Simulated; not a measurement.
in.yaml

```yaml
crystal:
  periodic: [false, false, false]
  atoms:
    - {symbol: Ge, position_ang: [0.000000, -0.020787, 0.000000]}
    - {symbol: H, position_ang: [0.000000, 0.749032, -1.334401]}
    - {symbol: H, position_ang: [0.000000, 0.749032, 1.334401]}
basis:
  gaussian: {orbitals: cc-pVTZ-DK}
magnetization: {spin_polarized: false, initial_magnetization: 2}
correlation: {active_space: {window: {electrons: 4, orbitals: 4}, states: [{multiplicity: 3, weights: [1, 1]}], root: 2}}
accuracy: high
scf: {lower_state_search: light}
```

```sh
$ dft run in.yaml --threads 1 --pin off --events-out ev --progress --plain --max-ram 2393MiB
```

**Question.** One thing in this input was set wrong on purpose, beside settings that are merely unusual. What is the gravest fault, and what does the program do?

**Answer.** Root beyond the states. How the run ends: refused.
```
Error: the active space averages no state 2, counted from zero
```

Run time: the calculation behind this (3 atoms in its input) lasted 0.03 s of wall time on one thread of Intel Xeon Platinum 8488C. The host was shared, and the program was a development build.
